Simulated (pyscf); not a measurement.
H₂N–SiH₃ (SMILES N[SiH3]) + SiH₄ (SMILES [SiH4]) → H₃Si–NH–SiH₃ (SMILES [SiH3]N[SiH3]) + H₂ (SMILES [H][H]) (four-centre exchange; singlet surface; H–N, H–Si broken, N–Si, H–H formed). Optimised with ωB97X-D3(BJ)/def2-SVP in PySCF. Energies in eV from the separated reactants.

```
level                   barrier  reaction energy
----------------------  -------  ---------------
ωB97X-D3(BJ)/def2-TZVP     1.81            -0.41
PBE/def2-TZVP                 …            -0.24
B3LYP-D3(BJ)/def2-TZVP        …                …
M06-2X/def2-TZVP           1.86            -0.45
ωB97M-D3(BJ)/def2-TZVP     1.86            -0.33
HF/def2-TZVP               2.72            -0.20
```

Problem. Some entries are withheld; supply them.

Solution. 
- PBE/def2-TZVP, barrier: 1.67
- B3LYP-D3(BJ)/def2-TZVP, barrier: 1.84
- B3LYP-D3(BJ)/def2-TZVP, reaction energy: -0.34

The functionals in the table span 0.19 eV in this barrier, from PBE to ωB97M-D3(BJ)/def2-TZVP. At the saddle there is also a short H–Si contact that neither side keeps. The same reactants have a lower saddle for a degenerate exchange, in which NH₂ moves from one silicon to the other and H₂N–SiH₃ + SiH₄ form again (barrier +1.22 eV at ωB97M-D3(BJ)/def2-TZVP, against +1.86 eV here). One saddle was located; it need not be the lowest between these sides.
